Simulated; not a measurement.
Ideal-gas functions of AlF2H (`[F][AlH][F]`) at 400 K and 1 bar, from a frequency run at PBE0-D4/def2-TZVP.

Molar mass 65.99 g/mol, point group C2v (symmetry number 2), electronic degeneracy 1, moments of inertia 15.439, 74.946, 90.385 u Å². Harmonic wavenumbers (cm⁻¹, unscaled): 261, 491, 651, 783, 932, 2032.

Use S(trans) = R[1.5 ln M + 2.5 ln T − 1.1517]; rotational temperatures θ = 24.2544 K / I; S(rot) = R[ln(√π/σ · √(T³/θAθBθC)) + 1.5]; for each mode x = 1.438777 ν̃/T, S = R[x/(eˣ − 1) − ln(1 − e⁻ˣ)] and H = RT x/(eˣ − 1); 1 cm⁻¹ = 0.0119627 kJ/mol; R = 8.31446 J/(mol·K).

By hand: the entropy, in J/(mol·K).

Translation 167.2. Rotation: θ = 1.571, 0.3236, 0.2683 K, giving 94.5. Vibration, mode by mode: 9.14, 4.59, 2.91, 2.00, 1.31, 0.05, in all 20.0. Electronic 0.0. Sum 281.7 J/(mol·K).

By hand: H − E and G − E in kJ/mol, counted from the electronic energy.

Zero-point energy ½ × 5150 × 0.0119627 = 30.8; thermal vibration 5.1; translation, rotation and pV give 4 RT = 13.3. H − E = 49.2 kJ/mol, and G − E = 49.2 − 400 × 281.7/1000 = -63.5 kJ/mol.

Vibration gives 7 % of the entropy.

Wall-clock times of runs on this molecule (4 atoms): PBE0-D4/def2-TZVP relaxation, 9.5 s; PBE0-D4/def2-TZVP vibrational analysis, 21 s. They ran on 2 threads (processor not recorded). The program was a development build.
